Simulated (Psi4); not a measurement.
# CH4OSi (SMILES CO[SiH]): CAM-B3LYP/aug-cc-pVTZ (density fitting, sweep point 9)

Aim: the vertical ionisation energy of CH4OSi at CAM-B3LYP/aug-cc-pVTZ (density fitting, sweep point 9), from 2 runs. Input form: a Python script.

The calculation is run with Psi4 1.11.

### Step 1. Starting point

The species is CH4OSi (7 atoms), meant as a singlet with charge 0. As SMILES, `CO[SiH]`. Geometry: relaxed at PBE0-D4/def2-TZVP. This is one conformer, not always the lowest.

Bond lengths: C1–O2 1.410 Å, O2–Si3 1.639 Å, C1–H4 1.092 Å, C1–H5 1.095 Å, C1–H6 1.092 Å, Si3–H7 1.552 Å. Angles: C1–O2–Si3 130.6°, O2–C1–H4 109.2°, O2–C1–H5 110.9°, O2–C1–H6 109.2°, O2–Si3–H7 97.1°, H4–C1–H5 109.5°, H4–C1–H6 108.5°, H5–C1–H6 109.5°.

### Step 2. A single-point energy at CAM-B3LYP/aug-cc-pVTZ (density fitting, sweep point 9)

The input, job.py:

```python
import psi4

psi4.set_memory(1600000000)
psi4.set_num_threads(1)
psi4.core.set_output_file('output.dat', False)

molecule = psi4.geometry("""
0 1
C     -0.512400     0.485500    -0.338500
O     -0.443200    -0.446500     0.717600
Si     0.796900    -1.387300     1.229900
H     -1.296400     0.180800    -1.035500
H      0.443800     0.547500    -0.868700
H     -0.769300     1.467500     0.065400
H      1.841700    -0.915600     0.184100
symmetry c1
""")

options = {'reference': 'rks', 'puream': True, 'scf_type': 'df', 'dft_radial_points': 99, 'dft_spherical_points': 590}
psi4.set_options(options)

energy_value, wavefunction = psi4.energy("cam-b3lyp/aug-cc-pVTZ", molecule=molecule, return_wfn=True)
print('E =', round(energy_value, 9))
```

The run is started by

```sh
$ python job.py
```

output.dat:

```text
[...]
  Running in c1 symmetry.
[...]
  Nuclear repulsion =  101.069904478392957
[...]
  Multiplicity = 1
[...]
  Nalpha       = 16
  Nbeta        = 16
[...]
    Number of basis functions: 234
[...]
   @DF-RKS iter   1:  -405.01226853047490   -5.21050e-01   3.03061e-03 DIIS/ADIIS
[...]
   @DF-RKS iter   8:  -405.21939658977846   -8.29015e-08   3.83580e-07 DIIS
[...]
    Orbital Energies [Eh]
    ---------------------
    Doubly Occupied:
       1A    -66.228811     2A    -19.223330     3A    -10.301687
       4A     -5.369057     5A     -3.731813     6A     -3.727446
       7A     -3.722557     8A     -1.112224     9A     -0.780457
      10A     -0.607569    11A     -0.536875    12A     -0.535234
      13A     -0.473023    14A     -0.389305    15A     -0.388148
      16A     -0.288854
[...]
  @DF-RKS Final Energy:  -405.21939658977846
   => Energetics <=
    Nuclear Repulsion Energy =            101.0699044783929565
    One-Electron Energy =                -759.0625765011761814
    Two-Electron Energy =                 279.9231476590080661
    DFT Exchange-Correlation Energy =     -27.1498722260032466
    Empirical Dispersion Energy =           0.0000000000000000
    VV10 Nonlocal Energy =                  0.0000000000000000
    Total Energy =                       -405.2193965897784551
[...]
 Multipole Moments:
 ------------------------------------------------------------------------------------
     Multipole            Electronic (a.u.)      Nuclear  (a.u.)        Total (a.u.)
 ------------------------------------------------------------------------------------
 L = 1.  Multiply by 2.5417464519 to convert [e a0] to [Debye]
 Dipole X            :          0.3613763           -0.3626770           -0.0013007
 Dipole Y            :         -3.1959433            3.6121422            0.4161988
 Dipole Z            :          3.5628191           -4.0483827           -0.4855637
 Magnitude           :                                                    0.6395274
[...]
```

Standard output:

```text
E = -405.21939659
```

It took 49 s on 1 thread of AMD EPYC 9R14 (Zen 4), shared host; peak memory 1.4 GiB.

### Step 3. The doublet cation at the same level

The input, job.py:

```python
import psi4

psi4.set_memory(1600000000)
psi4.set_num_threads(1)
psi4.set_output_file('output.dat', False)

geom = psi4.geometry("""
1 2
C     -0.512400     0.485500    -0.338500
O     -0.443200    -0.446500     0.717600
Si     0.796900    -1.387300     1.229900
H     -1.296400     0.180800    -1.035500
H      0.443800     0.547500    -0.868700
H     -0.769300     1.467500     0.065400
H      1.841700    -0.915600     0.184100
units angstrom
symmetry c1
""")

options = {'basis': 'aug-cc-pVTZ', 'reference': 'uks', 'puream': True, 'scf_type': 'df', 'dft_radial_points': 99, 'dft_spherical_points': 590, 'maxiter': 150}
psi4.set_options(options)

e_tot, wfn = psi4.energy("cam-b3lyp", return_wfn=True)
print(f'cam-b3lyp energy: {e_tot:.10f} Eh')
```

The run is started by

```sh
$ python job.py
```

output.dat:

```text
[...]
  Running in c1 symmetry.
[...]
  Nuclear repulsion =  101.069904478392957
[...]
  Multiplicity = 2
[...]
  Nalpha       = 16
  Nbeta        = 15
[...]
    Number of basis functions: 234
[...]
   @DF-UKS iter   1:  -404.67864402545291   -1.87426e-01   2.94146e-03 ADIIS/DIIS
[...]
   @DF-UKS iter  10:  -404.88953276568759   -7.87059e-08   2.73613e-07 DIIS
[...]
   @S^2 Observed:                7.602251627E-01
[...]
    Orbital Energies [Eh]
    ---------------------
    Alpha Occupied:
       1A    -66.555631     2A    -19.464338     3A    -10.489869
       4A     -5.690929     5A     -4.052811     6A     -4.049932
       7A     -4.046602     8A     -1.342649     9A     -0.986405
      10A     -0.848660    11A     -0.759099    12A     -0.734409
      13A     -0.723126    14A     -0.607306    15A     -0.603031
      16A     -0.598068
    Alpha Virtual:
      17A     -0.288105    18A     -0.190048    19A     -0.129730
      20A     -0.119780    21A     -0.091643    22A     -0.084742
      23A     -0.084005    24A     -0.076582    25A     -0.061443
[...]
  @DF-UKS Final Energy:  -404.88953276568759
   => Energetics <=
    Nuclear Repulsion Energy =            101.0699044783929565
    One-Electron Energy =                -750.9404466970173644
    Two-Electron Energy =                 271.9547843002417267
    DFT Exchange-Correlation Energy =     -26.9737748473048882
    Empirical Dispersion Energy =           0.0000000000000000
    VV10 Nonlocal Energy =                  0.0000000000000000
    Total Energy =                       -404.8895327656875907
[...]
 Multipole Moments:
 ------------------------------------------------------------------------------------
     Multipole            Electronic (a.u.)      Nuclear  (a.u.)        Total (a.u.)
 ------------------------------------------------------------------------------------
 L = 1.  Multiply by 2.5417464519 to convert [e a0] to [Debye]
 Dipole X            :          1.4505473           -0.3626770            1.0878702
 Dipole Y            :         -4.2214421            3.6121422           -0.6093000
 Dipole Z            :          4.2456658           -4.0483827            0.1972831
 Magnitude           :                                                    1.2623901
[...]
```

Standard output:

```text
cam-b3lyp energy: -404.8895327657 Eh
```

It took 1.7 min on 1 thread of AMD EPYC 9R14 (Zen 4), shared host; peak memory 1.4 GiB.

### Step 4. Outcome

Level: CAM-B3LYP/aug-cc-pVTZ (density fitting, sweep point 9).

| quantity | value |
| --- | --- |
| singlet CH4OSi: total energy | -405.21940 Eh |
| singlet CH4OSi: dipole moment | 1.63 D |
| singlet CH4OSi: HOMO energy | -7.86 eV |
| singlet CH4OSi: LUMO energy | -0.99 eV |
| singlet CH4OSi: HOMO–LUMO gap | 6.87 eV |
| doublet cation: total energy | -404.88953 Eh |
| doublet cation: HOMO energy (highest over α and β) | -16.27 eV |
| doublet cation: LUMO energy (lowest over α and β) | -10.11 eV |
| doublet cation: ⟨S²⟩ | 0.760 |
| vertical ionisation energy (to the doublet cation) | 8.976 eV |

**Reading.** The vertical ionisation energy comes to 8.98 eV (866 kJ/mol). The negative HOMO energy of the first species, 7.86 eV, lies 1.12 eV below that difference.
